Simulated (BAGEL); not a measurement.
# HF/6-31G(d) (density fitting with qzvpp-jkfit, spherical functions) run of C2HNS (n.equiv.cchs)

What is the energy change on altering one bond length of C2HNS (n.equiv.cchs) at HF/6-31G* (density fitting with qzvpp-jkfit, spherical functions)? 

The calculation is run with BAGEL 1.2.2.

3 further runs of the same task are left out: 3 that didn't finish.

## 1. Starting point

The species is C2HNS (5 atoms), meant as a singlet with charge 0. As SMILES, `N#CC=S`. Geometry: relaxed at GFN2-xTB.

Bond lengths: N1–C2 1.148 Å, C2–C3 1.402 Å, C3–S4 1.624 Å, C3–H5 1.087 Å. Angles: N1–C2–C3 178.8°, C2–C3–S4 122.3°, C2–C3–H5 116.6°, S4–C3–H5 121.2°.

## 2. A single-point energy at HF/6-31G(d) (density fitting with qzvpp-jkfit, spherical functions)

input.json reads:

```json
{ "bagel" : [

{
  "title" : "molecule",
  "basis" : "6-31gs.json",
  "df_basis" : "qzvpp-jkfit",
  "angstrom" : "true",
  "geometry" : [
    { "atom" : "N", "xyz" : [      -1.053360,      -0.094360,       1.733910 ] },
    { "atom" : "C", "xyz" : [      -0.444470,      -0.097610,       0.760450 ] },
    { "atom" : "C", "xyz" : [       0.295970,      -0.071730,      -0.429310 ] },
    { "atom" : "S", "xyz" : [       0.387780,       1.252240,      -1.365740 ] },
    { "atom" : "H", "xyz" : [       0.814090,      -0.988550,      -0.699310 ] }
  ]
},

{ "title" : "hf" },

{ "title" : "print", "file" : "orbitals.molden", "orbitals" : "true" }

]}
```

The basis set 6-31G* is read from a file made from the Basis Set Exchange's data (not shown).

Started as:

```bash
BAGEL_NUM_THREADS=1 BAGEL input.json > input.out
```

The program printed:

```text
* using 1 threads per process

  ===============================================================
  ===============================================================

  *** Geometry ***

  { "atom" : "N", "xyz" : [     -1.990562,     -0.178315,      3.276615 ] },
  { "atom" : "C", "xyz" : [     -0.839927,     -0.184456,      1.437042 ] },
  { "atom" : "C", "xyz" : [      0.559302,     -0.135550,     -0.811278 ] },
  { "atom" : "S", "xyz" : [      0.732798,      2.366391,     -2.580875 ] },
  { "atom" : "H", "xyz" : [      1.538407,     -1.868089,     -1.321504 ] },

  Number of auxiliary basis functions:      373

  Since a DF basis is specified, we compute 2- and 3-index integrals:
    o Being stored without compression. Storage requirement is 0.011 GB

  Number of basis functions:       62
  Number of electrons      :       36

    * METHOD: MOLECULE                             0.10

  *** RHF ***

  === Nuclear Repulsion ===
   117.3646696682

      * DIIS with orbital gradients will be used.

  === RHF iteration (6-31gs.json) ===
      0       -528.04688321          0.02422775           0.02
      1       -528.09968854          0.02371020           0.02
      2       -528.22485542          0.00249125           0.02
      3       -528.22733129          0.00099217           0.02
      4       -528.22773232          0.00023826           0.02
      5       -528.22776075          0.00009075           0.02
      6       -528.22776487          0.00003589           0.02
      7       -528.22776601          0.00001464           0.02
      8       -528.22776621          0.00001017           0.02
      9       -528.22776632          0.00000562           0.02
     10       -528.22776635          0.00000224           0.02
     11       -528.22776636          0.00000079           0.02
     12       -528.22776636          0.00000032           0.02
     13       -528.22776636          0.00000016           0.02
     14       -528.22776636          0.00000009           0.02
     15       -528.22776636          0.00000004           0.02
     16       -528.22776636          0.00000002           0.02
     17       -528.22776636          0.00000001           0.02
     18       -528.22776636          0.00000001           0.02
    * SCF iteration converged.

    * Permanent dipole moment:
           (   -0.626078,     0.479686,     0.711046) a.u.

    * METHOD: HF                                   0.46

    * METHOD: PRINT                                0.01

  ===============================================================
```

It took 0.72 s on 1 thread of Arm Neoverse V2, shared host.

## 3. The distorted shape, same level

calc.json reads:

```json
{ "bagel": [

{
  "title": "molecule",
  "basis": "6-31gs.json",
  "df_basis": "qzvpp-jkfit",
  "angstrom": true,
  "geometry": [
    { "atom": "N", "xyz": [      -1.131064,       0.043139,       1.774403 ] },
    { "atom": "C", "xyz": [      -0.522174,       0.039889,       0.800943 ] },
    { "atom": "C", "xyz": [       0.218266,       0.065769,      -0.388817 ] },
    { "atom": "S", "xyz": [       0.310076,       1.389739,      -1.325247 ] },
    { "atom": "H", "xyz": [       0.814090,      -0.988550,      -0.699310 ] }
  ]
},

{
  "title": "hf"
},

{
  "title": "print",
  "file": "orbitals.molden",
  "orbitals": true
}

]}
```

The basis set 6-31G* is read from a file made from the Basis Set Exchange's data (not shown).

Started as:

```bash
BAGEL_NUM_THREADS=1 BAGEL calc.json > calc.out
```

The program printed:

```text
* using 1 threads per process

  ===============================================================
  ===============================================================

  *** Geometry ***

  { "atom" : "N", "xyz" : [     -2.137401,      0.081521,      3.353136 ] },
  { "atom" : "C", "xyz" : [     -0.986766,      0.075379,      1.513563 ] },
  { "atom" : "C", "xyz" : [      0.412463,      0.124285,     -0.734758 ] },
  { "atom" : "S", "xyz" : [      0.585959,      2.626226,     -2.504354 ] },
  { "atom" : "H", "xyz" : [      1.538407,     -1.868089,     -1.321504 ] },

  Number of auxiliary basis functions:      373

  Since a DF basis is specified, we compute 2- and 3-index integrals:
    o Being stored without compression. Storage requirement is 0.011 GB

  Number of basis functions:       62
  Number of electrons      :       36

    * METHOD: MOLECULE                             0.10

  *** RHF ***

  === Nuclear Repulsion ===
   116.6641116891

      * DIIS with orbital gradients will be used.

  === RHF iteration (6-31gs.json) ===
      0       -528.02667584          0.02462303           0.02
      1       -528.07643066          0.02451040           0.02
      2       -528.20916005          0.00251208           0.02
      3       -528.21171993          0.00098787           0.02
      4       -528.21211108          0.00023843           0.02
      5       -528.21213867          0.00009147           0.02
      6       -528.21214259          0.00003322           0.02
      7       -528.21214340          0.00001307           0.02
      8       -528.21214350          0.00000912           0.02
      9       -528.21214357          0.00000486           0.02
     10       -528.21214360          0.00000232           0.02
     11       -528.21214361          0.00000072           0.02
     12       -528.21214361          0.00000031           0.02
     13       -528.21214361          0.00000013           0.02
     14       -528.21214361          0.00000008           0.02
     15       -528.21214361          0.00000003           0.02
     16       -528.21214361          0.00000002           0.02
     17       -528.21214361          0.00000001           0.02
     18       -528.21214361          0.00000000           0.02
    * SCF iteration converged.

    * Permanent dipole moment:
           (   -0.627957,     0.474749,     0.716843) a.u.

    * METHOD: HF                                   0.47

    * METHOD: PRINT                                0.01

  ===============================================================
```

It took 0.74 s on 1 thread of Arm Neoverse V2, shared host.

## 4. Summary of results

At HF/6-31G* (density fitting with qzvpp-jkfit, spherical functions):

| quantity | value |
| --- | --- |
| first shape: total energy | -528.22777 Eh |
| first shape: dipole moment | 2.70 D |
| first shape: HOMO energy | -10.61 eV |
| first shape: LUMO energy | -0.28 eV |
| first shape: HOMO–LUMO gap | 10.33 eV |
| distorted shape: total energy | -528.21214 Eh |
| distorted shape: dipole moment | 2.71 D |
| distorted shape: HOMO energy | -10.56 eV |
| distorted shape: LUMO energy | -0.27 eV |
| distorted shape: HOMO–LUMO gap | 10.29 eV |
| energy change with the C3–H5 bond stretched from 1.087 to 1.250 Å | 0.425 eV |

**Reading.** With the C3–H5 bond stretched from 1.087 to 1.250 Å the energy rises by 0.43 eV (9.8 kcal/mol). The first shape isn't relaxed at this level, so the change isn't measured from a minimum.
